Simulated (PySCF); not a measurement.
Thioacetone, C3H6S.
Atom-mapped SMILES: `[CH3:1][C:2]([CH3:3])=[S:4]` (hydrogens: H5, H6, H7 on C1; H8, H9, H10 on C3)

Structure used (PBE0-D3(BJ)/def2-SVP), in Å, numbered top down from 1:
```
atom  x, y, z in Å
C1    -1.199   -0.156    0.385
C2    -0.095    0.310   -0.513
C3     1.288   -0.060   -0.073
S4    -0.377    1.167   -1.867
H5    -1.032    0.204    1.415
H6    -1.198   -1.259    0.440
H7    -2.178    0.187    0.030
H8     2.038    0.226   -0.821
H9     1.521    0.446    0.880
H10    1.356   -1.143    0.128
```

Computed with TDDFT CAM-B3LYP/def2-SVPD, vertical, gas phase, core orbitals frozen in the response (PySCF).

Transition dipole moments from the ground state, in atomic units and in the frame of the coordinates above (overall signs are arbitrary), for the states with f of 0.002 or more among the lowest 10:

```tsv
state	E (hartree)	μx	μy	μz
S2	0.2133	-0.247	0.736	-1.177
S3	0.2197	0.678	0.027	-0.128
S5	0.2436	0.271	0.009	-0.050
S8	0.2697	-0.019	0.059	-0.090
S9	0.2738	0.342	0.006	-0.065
S10	0.2803	-0.012	-0.159	-0.098
```

Task: Work out the oscillator strengths.

Result: f = (2/3) ΔE |μ|² with ΔE in hartree (27.2114 eV).

| state | \|μ\|² (au) | \|μ\| (D) | f |
| --- | --- | --- | --- |
| S2 | 1.988 | 3.58 | 0.283 |
| S3 | 0.476 | 1.75 | 0.070 |
| S5 | 0.076 | 0.70 | 0.012 |
| S8 | 0.012 | 0.28 | 0.002 |
| S9 | 0.121 | 0.88 | 0.022 |
| S10 | 0.035 | 0.48 | 0.007 |

Task: Which bond between heavy atoms lies closest to the direction of the S2 transition dipole?

Result: C2–S4, at 0° from it; next C2–C3 and C1–C2 at 58°.

Task: What angle do the transition dipoles of S2 and S5 make?

Result: |cos θ| = |μa·μb| / (|μa| |μb|) = 0.00, so θ ≈ 90° (taken between 0 and 90°, since the signs are arbitrary).

Task: How is the summed strength of these states shared among x, y and z?

Result: (2/3) Σ ΔE μα² gives 0.109 for x, 0.082 for y and 0.204 for z, 0.396 in all.

Task: What peak molar absorption coefficient would the strongest computed level give as a lone Gaussian band 0.3 eV wide at half height?

Result: ε(max) = 2.175×10⁸ f / FWHM, with the width in cm⁻¹. S2: 2.175×10⁸ × 0.2827 / 2420 ≈ 25000 L mol⁻¹ cm⁻¹.

The vertical ionisation energy (ΔSCF) is 8.59 eV, 0.96 eV above S10.

The run took 32 s (with the writing of density and orbital grids) on Arm Neoverse V2, one thread, no GPU, shared host with 96 logical CPUs at a one-minute load of 55, and the process peaked at 0.61 GiB of memory.
